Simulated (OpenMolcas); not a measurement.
# triplet [NO2]+, step by step

We compute the energy (UHF/STO-3G), then the energy (CASSCF(2,2)/STO-3G), then a single-point energy (CASPT2(2,2)/STO-3G), then the energy (SC-NEVPT2(2,2)/STO-3G), then a single-point energy (MRCI(2,2)/STO-3G) of triplet [NO2]+. 

The results are computed with OpenMolcas 26.06.

3 further runs of the same task are left out: 1 for a known fault of the program, 2 set aside as unsound or not needed.

## 1. Starting point

The species is [NO2]+ (3 atoms), meant as a triplet with charge +1. SMILES of the parent species: `O=[N+]=O`. The coordinates come from a GFN2-xTB relaxation. That shape belongs to the parent species and isn't relaxed for this state.

Bond lengths: O1–N2 1.091 Å, N2–O3 1.091 Å. Angles: O1–N2–O3 180.0°.

## 2. A single-point energy at UHF/STO-3G (run 1)

step1.input reads:

```
&GATEWAY
  BASLIB
  $CurrDir
  COORD
  3
  angstrom
  O       -0.563200       0.911190      -0.206000
  N       -0.000010      -0.000010       0.000000
  O        0.563210      -0.911180       0.206000
  BASIS
  STO-3G
  GROUP
  NoSym

&SEWARD

&SCF
  UHF
  CHARGE
  1
  SPIN
  3
  SCRAMBLE
  0.25
  PRORBITALS
  1 1
```

The basis set STO-3G is read from a file made from the Basis Set Exchange's data (not shown).

Run with:

```console
$ export MOLCAS_MEM=1860
$ pymolcas step1.input > step1.log
```

Log, shortened:

```text
--- Start Module: gateway ---
[...]
--- Stop Module: gateway /rc=_RC_ALL_IS_WELL_ ---
--- Start Module: seward ---
[...]
      Basis functions           15
--- Stop Module: seward /rc=_RC_ALL_IS_WELL_ ---
--- Start Module: scf ---
[...]
       Convergence after  24 Iterations
[...]
::    Total SCF energy                               -200.7744363119
[...]
      Total spin, S                                     1.0015765368
[...]
      Total electronic charge=   22.000000
      Total            charge=    1.000000
[...]
      Dipole Moment (debye):
      Origin of the operator (angstrom)=    0.0000    0.0000    0.0000
                   X= -2.2051E-05               Y= -7.5930E-06               Z= -9.5564E-06           Total=  2.5204E-05
      Center of Charge (angstrom)
[...]
--- Stop Module: scf /rc=_RC_ALL_IS_WELL_ ---
[...]
```

Wall time 1.9 s (1 thread of Arm Neoverse V1, shared host); peak memory 0.37 GiB.

## 3. The energy at CASSCF(2,2)/STO-3G (run 2)

step2.input reads:

```
&GATEWAY
 BasLib=$CurrDir
 Coord
 3
 angstrom
 O       -0.563200       0.911190      -0.206000
 N       -0.000010      -0.000010       0.000000
 O        0.563210      -0.911180       0.206000
 Basis=STO-3G
 Group=NoSym

&SEWARD

&RASSCF
 FileOrb=$CurrDir/step1.UnaOrb
 Spin=3
 Nactel=2 0 0
 Inactive=10
 Ras2=2
 OrbListing=Nothing
```

The basis set STO-3G is read from a file made from the Basis Set Exchange's data (not shown).

Run with:

```console
$ export MOLCAS_MEM=1860
$ pymolcas step2.input > step2.log
```

Log, shortened:

```text
--- Start Module: gateway ---
[...]
--- Stop Module: gateway /rc=_RC_ALL_IS_WELL_ ---
--- Start Module: seward ---
[...]
      Basis functions           15
--- Stop Module: seward /rc=_RC_ALL_IS_WELL_ ---
--- Start Module: rasscf ---
[...]
      Number of active orbitals                  2
[...]
      Spin quantum number                      1.0
[...]
      Active orbitals                            2
[...]
      Number of CSFs                             1
[...]
      Number of root(s) required                 1
[...]
      Convergence after  6 iterations
[...]
      printout of CI-coefficients larger than  0.05 for root  1
      energy=    -200.772555
      conf/sym  11     Coeff  Weight
             1  uu   1.00000 1.00000
      Natural orbitals and occupation numbers for root  1
      sym 1:   1.000000   1.000000
      ************************************************************************************************************************
      *                                                    Final results                                                     *
[...]
::    RASSCF root number  1 Total energy:   -200.77255467
[...]
      Total electronic charge=   22.000000
      Total            charge=    1.000000
[...]
      Dipole Moment (debye):
      Origin of the operator (angstrom)=    0.0000    0.0000    0.0000
                   X= -2.5723E-05               Y= -3.9877E-06               Z= -3.3002E-06           Total=  2.6239E-05
      Center of Charge (angstrom)
[...]
--- Stop Module: rasscf /rc=_RC_ALL_IS_WELL_ ---
[...]
```

Wall time 1.6 s (1 thread of Arm Neoverse V1, shared host); peak memory 0.37 GiB.

## 4. A single-point energy at CASPT2(2,2)/STO-3G (run 3)

step3.inp reads:

```
&GATEWAY
BASLIB=$CurrDir
COORD
3
angstrom
O       -0.563200       0.911190      -0.206000
N       -0.000010      -0.000010       0.000000
O        0.563210      -0.911180       0.206000
BASIS=STO-3G
GROUP=NoSym
&SEWARD
&RASSCF
FILEORB=$CurrDir/step2.RasOrb
SPIN=3
NACTEL=2 0 0
INACTIVE=10
RAS2=2
ORBLISTING=Nothing
&CASPT2
IMAGINARY=0.1
FROZEN=3
```

The basis set STO-3G is read from a file made from the Basis Set Exchange's data (not shown).

Run with:

```console
$ export MOLCAS_MEM=1860
$ pymolcas step3.inp > step3.log
```

Log, shortened:

```text
--- Start Module: gateway ---
[...]
--- Stop Module: gateway /rc=_RC_ALL_IS_WELL_ ---
[...]
      Basis functions           15
[...]
--- Start Module: rasscf ---
[...]
      Number of active orbitals                  2
[...]
      Spin quantum number                      1.0
[...]
      Active orbitals                            2
[...]
      Number of CSFs                             1
[...]
      Number of root(s) required                 1
[...]
      Convergence after  4 iterations
[...]
      printout of CI-coefficients larger than  0.05 for root  1
      energy=    -200.772555
      conf/sym  11     Coeff  Weight
             1  uu   1.00000 1.00000
      Natural orbitals and occupation numbers for root  1
      sym 1:   1.000000   1.000000
      ************************************************************************************************************************
      *                                                    Final results                                                     *
[...]
::    RASSCF root number  1 Total energy:   -200.77255467
[...]
      Total electronic charge=   22.000000
      Total            charge=    1.000000
[...]
      Dipole Moment (debye):
      Origin of the operator (angstrom)=    0.0000    0.0000    0.0000
                   X= -2.2429E-05               Y= -6.3363E-06               Z= -1.0586E-05           Total=  2.5598E-05
      Center of Charge (angstrom)
[...]
--- Stop Module: rasscf /rc=_RC_ALL_IS_WELL_ ---
--- Start Module: caspt2 ---
[...]
 ###    WARNING: User changed nr of frozen orbitals.                         ###
 ###############################################################################
[...]
      E2 (Variational):          -0.1288481973
      Total energy:            -200.9014028636
[...]
      Reference weight:           0.94412
[...]
::    CASPT2 Root  1     Total energy:   -200.90140286
[...]
--- Stop Module: caspt2 /rc=_RC_ALL_IS_WELL_ ---
[...]
```

Run time: 1.7 s. Hardware: 1 thread of Arm Neoverse V1, shared host; peak memory 0.37 GiB.

(Continued in part 2 of 2.)
